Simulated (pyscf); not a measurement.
`[CH3][CH2][NH2]` + `[H][H]` → `[CH4]` + `[CH3][NH2]`, a four-centre exchange (singlet surface; C–C, H–H broken, C–H, C–H formed). Optimised with ωB97X-D3(BJ)/def2-SVP in PySCF. Energies in eV from the separated reactants.

Small-basis levels: PySCF, no dispersion term, spherical d functions. AM1 to PM7: differences of heats of formation from MOPAC, which are fitted to 298 K values and so differ in kind from electronic energies by zero-point and thermal terms. Cost: rough CPU time at the saddle relative to B3LYP/6-31G*, from one job on a shared machine.

```
level                   barrier  reaction energy        cost
----------------------  -------  ---------------  ----------
HF/STO-3G                  8.82            -0.77        0.03
HF/3-21G                   5.15            -0.86        0.05
HF/6-31G*                     ?            -0.83        0.06
MP2/6-31G*                 4.97            -0.53        0.08
SVWN5/6-31G*                  ?            -0.52         0.8
B3LYP/def2-SVP             4.01            -0.67           1
AM1                        5.50            +0.08           –
ωB97M-D3(BJ)/def2-TZVP        ?            -0.64           –
```

Task: Fill in the missing entries.

Result: 
- HF/6-31G*, barrier: 5.45
- SVWN5/6-31G*, barrier: 3.51
- ωB97M-D3(BJ)/def2-TZVP, barrier: 4.27

Against the last row the barrier runs from -0.76 (SVWN5/6-31G*) to +4.55 eV (HF/STO-3G). ωB97M-D3(BJ)/def2-TZVP has limits of its own. From the product side, CH₃• + NH₂• + CH₄ lies, by one bond made or cut, 0.90 eV under this saddle at ωB97M-D3(BJ)/def2-TZVP. The same reactants have a lower exit, to CH₃• + •H₂C–NH₂ + H₂ (no saddle counted: cutting one bond costs +3.83 eV at ωB97M-D3(BJ)/def2-TZVP, against +4.27 eV here). This is the saddle that the search found; another between the same sides may lie lower.
